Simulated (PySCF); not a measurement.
PySCF input:

```python
from pyscf import gto, scf, dft

mol = gto.M(
    atom='''
    Ca    0.00000000    0.00000000    0.00000000
    ''',
    basis='def2-tzvpd',
    charge=0,
    spin=0,
    verbose=4,
)

mf = dft.RKS(mol, xc='pw6b95').density_fit(auxbasis='def2-universal-jkfit')
mf.grids.level = 3
mf.conv_tol = 1e-9
mf.max_cycle = 100
mf.max_memory = 1500
mf.kernel()
if not mf.converged:
    mf = mf.newton()
    mf.kernel(mf.make_rdm1())
mf.analyze()
```

**Question.** Which total energy does the run end on?

**Answer.** -678.01905 Eh (PW6B95/def2-TZVPD).
